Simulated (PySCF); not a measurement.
Does the answer move with the share of exact exchange?

C4H11N.
Atom-mapped SMILES: `[CH3:1][CH2:2][CH2:3][NH:4][CH3:5]` (hydrogens: H6, H7, H8 on C1; H9, H10 on C2; H11, H12 on C3; H13 on N4; H14, H15, H16 on C5)

Torsions of this conformer, `[CH3:1][CH2:2][CH2:3][NH:4][CH3:5]`: C1–C2–C3–N4 -177°, C2–C3–N4–C5 180°.

PySCF, pcSseg-1 basis, density fitting, gas phase, PBE0-D3(BJ)/def2-SVP geometry. One functional is left out:

| functional | exact exchange (%) | HOMO energy (eV) | LUMO energy (eV) | dipole moment (D) |
| --- | --- | --- | --- | --- |
| B97-D | 0 | -4.84 | 0.87 | 0.816 |
| BLYP | 0 | -4.70 | 0.71 | 0.795 |
| BP86 | 0 | -4.91 | 0.80 | 0.824 |
| LDA | 0 | -4.87 | 0.51 | 0.851 |
| OPBE | 0 | -4.78 | 1.00 | 0.830 |
| PBE | 0 | -4.80 | 0.71 | 0.814 |
| B3LYP | 20 | -6.02 | 1.22 | 0.855 |
| PBE0 | 25 | -6.25 | 1.56 | 0.883 |
| mPW1PW91 | 25 | -6.29 | 1.60 | 0.891 |
| BHandHLYP | 50 | -7.65 | 2.24 | 0.916 |

**Question.** Predict the row of B97-2 (21 % exact exchange) by straight lines through the other rows, and check it.

**Answer.** 
```json
{"property": "HOMO energy (eV)", "line": "-6.03", "computed": "-6.00", "computed − line": "+0.03", "B3LYP (20 %), for comparison": "-6.02"}
{"property": "LUMO energy (eV)", "line": "1.39", "computed": "1.60", "computed − line": "+0.21", "B3LYP (20 %), for comparison": "1.22"}
{"property": "dipole moment (D)", "line": "0.866", "computed": "0.872", "computed − line": "+0.006", "B3LYP (20 %), for comparison": "0.855"}
```

**Question.** Which of these properties follows the share of exact exchange most closely, and which least?

**Answer.** Most closely the HOMO energy, least the dipole moment; the correlations over the tabulated rows are HOMO energy -0.998, LUMO energy 0.967, dipole moment 0.913. The HOMO energy moves by -0.572 eV for every 10 %. Functionals with the same share still differ in their other parts: at 0 % BLYP and BP86 differ by 0.21 eV in it.

Cost: 9 timed runs behind this (inputs of 16 atoms) needed 8.3 to 26 s of wall time each (median 20 s), on one thread (processor not recorded). For example: BHandHLYP/pcSseg-1 NMR shielding, 8.3 s; mPW1PW91/pcSseg-1 NMR shielding, 18 s; B3LYP/pcSseg-1 NMR shielding, 18 s; LDA/pcSseg-1 NMR shielding, 20 s; BLYP/pcSseg-1 NMR shielding, 25 s; PBE/pcSseg-1 NMR shielding, 26 s. The times give a sense of scale, and aren't a controlled comparison.
